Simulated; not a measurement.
The input, for the program:

```yaml
crystal:
  periodic: [false, false, false]
  atoms:
    - {symbol: Li, position_ang: [0.000000, 0.000000, 2.097433]}
    - {symbol: Mg, position_ang: [0.000000, 0.000000, -0.175567]}
    - {symbol: H, position_ang: [0.000000, 0.000000, -1.921867]}
basis:
  gaussian: {orbitals: 6-31G}
magnetization: {spin_polarized: false}
correlation: {method: ccsdt, electrons: all}
scf: {omitted_lower_state_checks: [cluster_reference]}
```

```sh
$ dft run in.yaml --threads 1 --pin off --events-out ev --progress --plain --max-ram 2393MiB
```

The program prints:

```
these checks for a lower state are left out or cut short: cluster_reference
468 factors; integrals over basis functions are off by at most 1.8e-7 eV
mean field evaluation 1: about -5647.5566 eV, gradient 7.2e0 eV
mean field evaluation 2: about -5647.5916 eV, gradient 7.3e0 eV
mean field evaluation 4: about -5648.1193 eV, gradient 4.0e-1 eV
mean field evaluation 8: about -5648.1206 eV, gradient 2.1e-4 eV
mean field -5648.12056152 eV, -207.5646022023 hartree, gradient 2.7e-6 eV, S^2 0.000000; 0 other end points of the search recorded, 0 dependent functions left out
reference -5648.12056152 eV, -207.5646022023 hartree; 8, 8 occupied and 16, 16 virtual orbitals, 468 factors
second order -0.85398104 eV of doubles, -0.00000000 eV of singles
cycle   1  -1.09800530 eV  change   -2.4e-1 eV  update   7.0e-2
cycle   2  -1.30608126 eV  change   -2.1e-1 eV  update   3.8e-2
cycle   3  -1.31456698 eV  change   -8.5e-3 eV  update   1.1e-2
cycle   4  -1.31832233 eV  change   -3.8e-3 eV  update   5.5e-3
cycle   5  -1.32040784 eV  change   -2.1e-3 eV  update   2.4e-3
cycle   6  -1.32002101 eV  change    3.9e-4 eV  update   1.2e-3
cycle   7  -1.31981953 eV  change    2.0e-4 eV  update   4.0e-4
cycle   8  -1.31999684 eV  change   -1.8e-4 eV  update   1.9e-4
cycle   9  -1.32005913 eV  change   -6.2e-5 eV  update   9.1e-5
cycle  10  -1.31999795 eV  change    6.1e-5 eV  update   3.3e-5
cycle  11  -1.31999806 eV  change   -1.2e-7 eV  update   1.2e-5
cycle  12  -1.31999446 eV  change    3.6e-6 eV  update   5.0e-6
cycle  13  -1.31999958 eV  change   -5.1e-6 eV  update   2.3e-6
cycle  14  -1.32000048 eV  change   -9.1e-7 eV  update   7.7e-7
Total energy: -5649.44056200 eV, -207.6131113253 hartree
Checks for a lower state left out: cluster_reference
```

Ran on 1 thread of Arm Neoverse V2, shared host: 0.9 s wall, 0.1 GiB peak host memory.
